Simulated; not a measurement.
Job for the program: R-CCSD(T)/aug-cc-pV(D+d)Z on SiH4 (SMILES [SiH4]) with ghost functions, monomers drawn apart or pushed together. Files ending in .json are basis or fitting sets from the Basis Set Exchange.

Input:
```yaml
crystal:
  periodic: [false, false, false]
  atoms:
    - {symbol: Si, position_ang: [-0.08844837, 0.05609210, 0.07425440]}
    - {symbol: H, position_ang: [0.20433039, -1.17421800, 0.84566938]}
    - {symbol: H, position_ang: [-1.31282739, 0.69460376, 0.60054249]}
    - {symbol: H, position_ang: [-0.29472636, -0.31395754, -1.34560938]}
    - {symbol: H, position_ang: [1.05693863, 0.98628997, 0.17453923]}
basis:
  gaussian:
    orbitals: aug-cc-pV_D+d_Z.json
    ghost_atoms:
      - {symbol: F, position_ang: [0.39441710, 0.58771975, 3.78547637]}
      - {symbol: C, position_ang: [-0.03312379, -0.53218891, 4.43694013]}
      - {symbol: F, position_ang: [-1.38941069, -0.59172470, 4.34472739]}
      - {symbol: H, position_ang: [0.24478215, -0.44825783, 5.48861411]}
      - {symbol: H, position_ang: [0.39122899, -1.40588753, 3.94099592]}
magnetization: {spin_polarized: false}
correlation: {method: ccsd_t, electrons: outside_noble_gas}
scf: {lower_state_search: off}
```

The head of its log:

```
Functional definition: HF
[...]
these checks for a lower state are left out or cut short: stability, starts, cluster_reference, orbital_swaps, neighbouring_geometries, increment
integrals: 0.38 GiB planned
1228 factors; integrals over basis functions are off by at most 1.0e-3 eV
mean field: 0.33 GiB planned
mean field evaluation 1: about -7924.6900 eV, gradient 9.8e0 eV
mean field evaluation 2: about -7924.6892 eV, gradient 9.7e0 eV
mean field evaluation 4: about -7925.3275 eV, gradient 3.2e-1 eV
mean field evaluation 8: about -7925.3282 eV, gradient 1.1e-5 eV
mean field -7925.32817347 eV, -291.2504383947 hartree, gradient 8.2e-7 eV, S^2 0.000000; 0 other end points of the search recorded, 0 dependent functions left out
5 core orbitals not correlated
reference -7925.32817347 eV, -291.2504383947 hartree; 4, 4 occupied and 146, 146 virtual orbitals, 1228 factors
```

Problem. Predict the final total energy.

Solution. -291.4070 hartree (reference determinant -291.2504, T1 diagnostic 0.011).
